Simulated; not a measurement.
# C4H9: levels of theory, part 2 of 2

The task, for C4H9: compare levels of theory; the runs are relaxing the atoms, harmonic vibrations and single point.

DFT unrestricted B3LYP+D3(BJ), Gaussian basis def2-TZVP, and further levels as typed in the inputs. The steps go on from the part before.

## 11. Single point: unrestricted B3LYP+D3(BJ), Gaussian basis def2-TZVP

It takes the final geometry of step 2.

The input, input.yaml:

```yaml
crystal:
  periodic: [false, false, false]
  atoms:
    - { symbol: C, position_ang: [1.70449817, 0.41331696, 0.4576991] }
    - { symbol: C, position_ang: [0.30390323, 0.56831717, -0.12595512] }
    - { symbol: C, position_ang: [-0.60474359, -0.62553472, 0.17740777] }
    - { symbol: C, position_ang: [-1.9838205, -0.48354232, -0.3514323] }
    - { symbol: H, position_ang: [1.66851595, 0.3090571, 1.54492143] }
    - { symbol: H, position_ang: [2.33074977, 1.2767535, 0.2266018] }
    - { symbol: H, position_ang: [2.20117315, -0.47413532, 0.0578119] }
    - { symbol: H, position_ang: [0.36620641, 0.70162855, -1.20979727] }
    - { symbol: H, position_ang: [-0.16172948, 1.47713428, 0.26823667] }
    - { symbol: H, position_ang: [-0.63432226, -0.76962209, 1.27126379] }
    - { symbol: H, position_ang: [-0.14782594, -1.54429934, -0.21028651] }
    - { symbol: H, position_ang: [-2.41718001, 0.49574691, -0.50794584] }
    - { symbol: H, position_ang: [-2.62542491, -1.34482068, -0.47710542] }
magnetization:
  spin_polarized: true
  initial_magnetization: 1
basis:
  gaussian: { orbitals: def2-TZVP }
hamiltonian:
  xc: { name: B3LYP }
  dispersion: d3bj
```

Launch:

```bash
> dft run input.yaml --threads 4 --pin off --max-ram 16384MiB --backend cpu --events-out ev --progress --plain --runs-dir out
```

What it wrote, cut to the lines that bear on the results:

```text
Warning: RAYON_NUM_THREADS=4 ignored (pool sized by the plan → 4); use --threads N
Engine: dft, x86_64-unknown-linux-gnu
Functional definition: B3LYP
  parameter a0 = 0.2
  parameter ax = 0.72
  parameter ac = 0.81
  exchange = (1 - a0 - ax)*slater_x + ax*b88_x + a0*exact_x
  correlation = (1 - ac)*vwn_rpa_c + ac*lyp_c
1116 factors; their error is unknown
mean field evaluation 1: about -4283.5202 eV, gradient 4.9e1 eV
mean field evaluation 2: about -4275.6324 eV, gradient 6.2e1 eV
mean field evaluation 4: about -4295.2814 eV, gradient 2.8e0 eV
mean field evaluation 8: about -4295.2846 eV, gradient 5.3e-2 eV
mean field evaluation 16: about -4295.2847 eV, gradient 6.1e-5 eV
mean field -4295.28465491 eV, -157.8487996195 hartree, gradient 6.1e-5 eV, S^2 0.753970; 0 other end points of the search recorded, 0 dependent functions left out
reference -4295.28494067 eV, -157.8488101210 hartree; 17, 16 occupied and 161, 162 virtual orbitals, 1116 factors
Total energy: -4295.65797830 eV, -157.8625190009 hartree
```

Run time: 2.2 s. Hardware: 4 threads of AMD EPYC 7R43 (Zen 3), shared host; peak memory 0.43 GiB.

## 12. Single point: unrestricted PBE0, Gaussian basis def2-TZVP

It takes the final geometry of step 2.

Edit input.yaml of step 11 so:

```diff
@@ -22,3 +22,2 @@
 hamiltonian:
-  xc: { name: B3LYP }
-  dispersion: d3bj
+  xc: pbe0
```

Launch:

```bash
> dft run input.yaml --threads 4 --pin off --max-ram 16384MiB --backend cpu --events-out ev --progress --plain --runs-dir out
```

What it wrote:

```text
Warning: RAYON_NUM_THREADS=4 ignored (pool sized by the plan → 4); use --threads N
[... 1 set-up line as earlier in the session ...]
Functional definition: PBE0
  parameter a = 0.25
[... 2 set-up lines as earlier in the session ...]
  exchange = (1 - a)*pbe_x(kappa = kappa, mu = beta*pi^2/3) + a*exact_x
[... 1 set-up line as earlier in the session ...]
1116 factors; their error is unknown
mean field evaluation 1: about -4280.0274 eV, gradient 4.5e1 eV
mean field evaluation 2: about -4276.7069 eV, gradient 5.0e1 eV
mean field evaluation 4: about -4289.5719 eV, gradient 2.1e0 eV
mean field evaluation 8: about -4289.5911 eV, gradient 6.8e-2 eV
mean field evaluation 16: about -4289.5666 eV, gradient 2.6e-4 eV
mean field -4289.56657544 eV, -157.6386640749 hartree, gradient 8.9e-5 eV, S^2 0.755000; 0 other end points of the search recorded, 0 dependent functions left out
reference -4289.56660812 eV, -157.6386652757 hartree; 17, 16 occupied and 161, 162 virtual orbitals, 1116 factors
Total energy: -4289.56660812 eV, -157.6386652757 hartree
```

It took 2.4 s on 4 threads of AMD EPYC 7R43 (Zen 3), shared host; peak memory 0.43 GiB.

## 13. Single point: unrestricted wB97X-V, Gaussian basis def2-TZVP

It takes the final geometry of step 2.

Edit input.yaml of step 12 so:

```diff
@@ -22,2 +22,2 @@
 hamiltonian:
-  xc: pbe0
+  xc: { name: wB97X-V }
```

Launch:

```bash
> dft run input.yaml --threads 4 --pin off --max-ram 16384MiB --backend cpu --events-out ev --progress --plain --runs-dir out
```

What it wrote, cut to the lines that bear on the results:

```text
Warning: RAYON_NUM_THREADS=4 ignored (pool sized by the plan → 4); use --threads N
[...]
Functional definition: wB97X-V
[...]
      + integral(e_c_pw_opposite_spin*poly(b97_u_opposite, cos0, cos1)) + vv10(b, c)
1116 factors; their error is unknown
345 factors; integrals over basis functions are off by at most 1.2e-5 eV
[...]
mean field -4293.69174190 eV, -157.7902611461 hartree, gradient 8.1e-5 eV, S^2 0.753636; 0 other end points of the search recorded, 0 dependent functions left out
reference -4293.69174012 eV, -157.7902610807 hartree; 17, 16 occupied and 161, 162 virtual orbitals, 1116 factors
Total energy: -4293.69174012 eV, -157.7902610807 hartree
```

Wall time 6.2 s (4 threads of AMD EPYC 7R43 (Zen 3), shared host); peak memory 0.62 GiB.

## 14. Single point: unrestricted B3LYP, Gaussian basis def2-SVP

It takes the final geometry of step 2.

Edit input.yaml of step 13 so:

```diff
@@ -20,4 +20,4 @@
 basis:
-  gaussian: { orbitals: def2-TZVP }
+  gaussian: { orbitals: def2-SVP }
 hamiltonian:
-  xc: { name: wB97X-V }
+  xc: { name: B3LYP }
```

Launch:

```bash
> dft run input.yaml --threads 4 --pin off --max-ram 16384MiB --backend cpu --events-out ev --progress --plain --runs-dir out
```

What it wrote, cut to the lines that bear on the results:

```text
Warning: RAYON_NUM_THREADS=4 ignored (pool sized by the plan → 4); use --threads N
[... 7 set-up lines as earlier in the session ...]
1154 factors; their error is unknown
mean field evaluation 1: about -4281.9377 eV, gradient 4.0e1 eV
mean field evaluation 2: about -4278.5643 eV, gradient 4.7e1 eV
mean field evaluation 4: about -4290.4615 eV, gradient 1.7e0 eV
mean field evaluation 8: about -4290.4747 eV, gradient 5.5e-2 eV
mean field evaluation 16: about -4290.4463 eV, gradient 2.2e-4 eV
mean field -4290.44631722 eV, -157.6709939888 hartree, gradient 3.4e-5 eV, S^2 0.753729; 0 other end points of the search recorded, 0 dependent functions left out
reference -4290.44653918 eV, -157.6710021458 hartree; 17, 16 occupied and 84, 85 virtual orbitals, 1154 factors
Total energy: -4290.44653918 eV, -157.6710021458 hartree
```

Run time: 1.3 s. Hardware: 4 threads of AMD EPYC 7R43 (Zen 3), shared host; peak memory 0.24 GiB.

## 15. Single point: MP2 on unrestricted Hartree-Fock, Gaussian basis cc-pVTZ-PP-on-I, cc-pVTZ

It takes the final geometry of step 2.

Edit input.yaml of step 14 so:

```diff
@@ -20,4 +20,6 @@
 basis:
-  gaussian: { orbitals: def2-SVP }
+  gaussian: { orbitals: cc-pVTZ-PP-on-I_cc-pVTZ.json }
 hamiltonian:
-  xc: { name: B3LYP }
+  xc: hf
+correlation:
+  method: mp2
```

Launch:

```bash
> dft run input.yaml --threads 4 --pin off --max-ram 16384MiB --backend cpu --events-out ev --progress --plain --runs-dir out
```

What it wrote:

```text
Warning: RAYON_NUM_THREADS=4 ignored (pool sized by the plan → 4); use --threads N
[... 4 set-up lines as earlier in the session ...]
1369 factors; integrals over basis functions are off by at most 1.1e-3 eV
mean field evaluation 1: about -4261.2179 eV, gradient 2.4e1 eV
mean field evaluation 2: about -4261.2168 eV, gradient 2.4e1 eV
mean field evaluation 4: about -4264.5836 eV, gradient 2.8e0 eV
mean field evaluation 8: about -4264.6590 eV, gradient 1.4e-1 eV
mean field -4264.65938381 eV, -156.7233416650 hartree, gradient 1.5e-6 eV, S^2 0.763257; 0 other end points of the search recorded, 0 dependent functions left out
4 core orbitals not correlated: weight in the atoms' cores, before any rotation towards them, 1.000 or more for the frozen orbitals, at most 0.000 for the correlated occupied ones
reference -4264.65938381 eV, -156.7233416650 hartree; 13, 12 occupied and 229, 230 virtual orbitals, 1369 factors
second order -18.46629615 eV of doubles, -0.00000000 eV of singles
Total energy: -4283.12567995 eV, -157.4019655314 hartree
```

It took 3.3 s on 4 threads of AMD EPYC 7R43 (Zen 3), shared host; peak memory 0.63 GiB.

## 16. Single point: CCSD(T) on unrestricted Hartree-Fock, Gaussian basis cc-pVTZ-PP-on-I, cc-pVTZ

It takes the final geometry of step 2.

Edit input.yaml of step 15 so:

```diff
@@ -24,2 +24,2 @@
 correlation:
-  method: mp2
+  method: ccsd_t
```

Launch:

```bash
> dft run input.yaml --threads 4 --pin off --max-ram 16384MiB --backend cpu --events-out ev --progress --plain --runs-dir out
```

What it wrote, cut to the lines that bear on the results:

```text
Warning: RAYON_NUM_THREADS=4 ignored (pool sized by the plan → 4); use --threads N
[...]
[... 1 set-up line as earlier in the session ...]
[...]
1369 factors; integrals over basis functions are off by at most 1.1e-3 eV
[...]
mean field -4264.65938381 eV, -156.7233416650 hartree, gradient 1.5e-6 eV, S^2 0.763257; 0 other end points of the search recorded, 0 dependent functions left out
4 core orbitals not correlated: weight in the atoms' cores, before any rotation towards them, 1.000 or more for the frozen orbitals, at most 0.000 for the correlated occupied ones
reference -4264.65938381 eV, -156.7233416650 hartree; 13, 12 occupied and 229, 230 virtual orbitals, 1369 factors
second order -18.46629615 eV of doubles, -0.00000000 eV of singles
cycle   1  -19.36190024 eV  change   -9.0e-1 eV  update   8.0e-2
[...]
cycle   9  -19.89114554 eV  change    1.3e-5 eV  update   2.3e-5
[...]
perturbative correction -0.73761459 eV, -0.0271068360 hartree
Total energy: -4285.28814394 eV, -157.4814346170 hartree
```

Run time: 6.8 min. Hardware: 4 threads of AMD EPYC 7R43 (Zen 3), shared host; peak memory 14 GiB.

## 17. Summary of results

What follows sums up all 2 parts.

```
step                                                                          level  energy above the lowest (eV)  charge  2S+1 typed  ⟨S²⟩  dipole (D)     time
   2                            unrestricted B3LYP+D3(BJ), Gaussian basis def2-TZVP                         0.000       0           2  0.75        0.29     56 s
   3                            unrestricted B3LYP+D3(BJ), Gaussian basis def2-TZVP                         0.000       0           2  0.75        0.29  3.6 min
   6                            unrestricted Hartree-Fock, Gaussian basis def2-TZVP                           n/a       0           2  0.76         n/a    1.3 s
   7                                     unrestricted LDA, Gaussian basis def2-TZVP                           n/a       0           2  0.75         n/a      1 s
   8                                     unrestricted PBE, Gaussian basis def2-TZVP                           n/a       0           2  0.75         n/a    1.9 s
   9                                  unrestricted r2SCAN, Gaussian basis def2-TZVP                           n/a       0           2  0.76         n/a    3.4 s
  10                                   unrestricted B3LYP, Gaussian basis def2-TZVP                           n/a       0           2  0.75         n/a    2.2 s
  11                            unrestricted B3LYP+D3(BJ), Gaussian basis def2-TZVP                         0.000       0           2  0.75         n/a    2.2 s
  12                                    unrestricted PBE0, Gaussian basis def2-TZVP                           n/a       0           2  0.76         n/a    2.4 s
  13                                 unrestricted wB97X-V, Gaussian basis def2-TZVP                           n/a       0           2  0.75         n/a    6.2 s
  14                                    unrestricted B3LYP, Gaussian basis def2-SVP                           n/a       0           2  0.75         n/a    1.3 s
  15      MP2 on unrestricted Hartree-Fock, Gaussian basis cc-pVTZ-PP-on-I, cc-pVTZ                           n/a       0           2  0.76         n/a    3.3 s
  16  CCSD(T) on unrestricted Hartree-Fock, Gaussian basis cc-pVTZ-PP-on-I, cc-pVTZ                           n/a       0           2  0.76         n/a  6.8 min
```

Energies compare only among runs of one formula, size, charge, level and basis; each such set counts from its lowest member.

```
                     quantity            value
harmonic frequencies (step 3)  94 to 3240 cm⁻¹
   zero-point energy (step 3)         3.169 eV
```

In words: In step 3 all modes are real: a minimum.
